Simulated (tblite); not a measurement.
Species: ethyl vinyl ether, C4H8O.
Atom-mapped SMILES: `[CH2:1]=[CH:2][O:3][CH2:4][CH3:5]` (hydrogens: H6, H7 on C1; H8 on C2; H9, H10 on C4; H11, H12, H13 on C5)

Computed with GFN2-xTB (tblite), gas phase: Langevin dynamics at 200 K from the optimised GFN2-xTB geometry, time step 0.5 fs, friction 0.01 fs⁻¹, 2000 steps.

Start geometry:
```
atom  x, y, z in Å
C1      1.954   -0.518   -0.979
C2      1.507   -0.671    0.258
O3      0.306   -0.331    0.774
C4     -0.635    0.276   -0.092
C5     -1.895    0.566    0.708
H6      2.944   -0.844   -1.234
H7      1.375   -0.075   -1.769
H8      2.116   -1.119    1.032
H9     -0.217    1.207   -0.500
H10    -0.858   -0.400   -0.929
H11    -2.639    1.034    0.069
H12    -1.663    1.232    1.534
H13    -2.300   -0.358    1.111
```

The statistics below take the 31 frames saved every 25 fs from 250 to 1000 fs; their kinetic temperature (all 3N coordinates) averages 187 K.

Q: How do the bond lengths spread?

A: 
```json
{"bond": "C1=C2", "start (Å)": "1.324", "mean (Å)": "1.330", "standard deviation (Å)": "0.018", "shortest (Å)": "1.297", "longest (Å)": "1.375"}
{"bond": "C2–O3", "start (Å)": "1.351", "mean (Å)": "1.352", "standard deviation (Å)": "0.020", "shortest (Å)": "1.303", "longest (Å)": "1.392"}
{"bond": "O3–C4", "start (Å)": "1.415", "mean (Å)": "1.421", "standard deviation (Å)": "0.026", "shortest (Å)": "1.372", "longest (Å)": "1.496"}
{"bond": "C4–C5", "start (Å)": "1.520", "mean (Å)": "1.528", "standard deviation (Å)": "0.031", "shortest (Å)": "1.478", "longest (Å)": "1.605"}
{"bond": "C1–H6", "start (Å)": "1.073", "mean (Å)": "1.077", "standard deviation (Å)": "0.025", "shortest (Å)": "1.027", "longest (Å)": "1.140"}
{"bond": "C1–H7", "start (Å)": "1.075", "mean (Å)": "1.079", "standard deviation (Å)": "0.025", "shortest (Å)": "1.015", "longest (Å)": "1.125"}
{"bond": "C2–H8", "start (Å)": "1.082", "mean (Å)": "1.088", "standard deviation (Å)": "0.032", "shortest (Å)": "1.035", "longest (Å)": "1.146"}
{"bond": "C4–H9", "start (Å)": "1.099", "mean (Å)": "1.100", "standard deviation (Å)": "0.023", "shortest (Å)": "1.054", "longest (Å)": "1.145"}
{"bond": "C4–H10", "start (Å)": "1.099", "mean (Å)": "1.106", "standard deviation (Å)": "0.027", "shortest (Å)": "1.056", "longest (Å)": "1.159"}
{"bond": "C5–H11", "start (Å)": "1.086", "mean (Å)": "1.088", "standard deviation (Å)": "0.018", "shortest (Å)": "1.032", "longest (Å)": "1.116"}
{"bond": "C5–H12", "start (Å)": "1.087", "mean (Å)": "1.089", "standard deviation (Å)": "0.025", "shortest (Å)": "1.037", "longest (Å)": "1.138"}
{"bond": "C5–H13", "start (Å)": "1.087", "mean (Å)": "1.090", "standard deviation (Å)": "0.018", "shortest (Å)": "1.043", "longest (Å)": "1.129"}
```

Q: How far does each atom move about its mean position (frames aligned on the start, all atoms weighted alike), and what rms force does it feel?

A: 
```json
{"atom": "C1", "rms displacement (Å)": "0.12", "rms force (eV/Å)": "1.63"}
{"atom": "C2", "rms displacement (Å)": "0.09", "rms force (eV/Å)": "1.71"}
{"atom": "O3", "rms displacement (Å)": "0.18", "rms force (eV/Å)": "1.28"}
{"atom": "C4", "rms displacement (Å)": "0.12", "rms force (eV/Å)": "1.58"}
{"atom": "C5", "rms displacement (Å)": "0.07", "rms force (eV/Å)": "1.55"}
{"atom": "H6", "rms displacement (Å)": "0.19", "rms force (eV/Å)": "0.83"}
{"atom": "H7", "rms displacement (Å)": "0.25", "rms force (eV/Å)": "0.92"}
{"atom": "H8", "rms displacement (Å)": "0.22", "rms force (eV/Å)": "1.15"}
{"atom": "H9", "rms displacement (Å)": "0.20", "rms force (eV/Å)": "0.82"}
{"atom": "H10", "rms displacement (Å)": "0.19", "rms force (eV/Å)": "0.89"}
{"atom": "H11", "rms displacement (Å)": "0.21", "rms force (eV/Å)": "0.70"}
{"atom": "H12", "rms displacement (Å)": "0.27", "rms force (eV/Å)": "0.82"}
{"atom": "H13", "rms displacement (Å)": "0.29", "rms force (eV/Å)": "0.67"}
```

The displacements run from 0.07 to 0.29 Å, the largest at H13.

Q: Follow the torsions C1–C2–O3–C4 and C2–O3–C4–C5 through every second one of these frames.

A: 
| t (fs) | C1–C2–O3–C4 (°) | C2–O3–C4–C5 (°) |
| --- | --- | --- |
| 250 | -3 | -178 |
| 300 | 18 | 166 |
| 350 | 2 | 167 |
| 400 | -11 | 166 |
| 450 | 14 | 163 |
| 500 | 9 | 170 |
| 550 | -2 | 178 |
| 600 | 2 | 172 |
| 650 | 4 | 164 |
| 700 | 6 | 156 |
| 750 | 11 | 150 |
| 800 | 9 | 160 |
| 850 | -5 | 176 |
| 900 | 17 | 174 |
| 950 | 10 | -169 |
| 1000 | 5 | -165 |

Largest departure from the start value over all these frames: C1–C2–O3–C4 18° (start 0°), C2–O3–C4–C5 30° (start 180°).

Q: How widely does the potential energy scatter, against a harmonic estimate?

A: Mean 0.30 eV above the start, standard deviation 0.062 eV, range 0.19 to 0.46 eV. For 33 classical harmonic modes at 200 K the canonical values are 33kT/2 = 0.28 eV and kT·√(33/2) = 0.070 eV.

The run is classical and short, so these are rough statistics of one trajectory.

The cost below is that of the whole dynamics run. Time: 22 s wall; peak memory 0.18 GiB. Hardware: one thread of an Intel Xeon at 2.50 GHz, shared host with 64 logical CPUs at a one-minute load of 62.
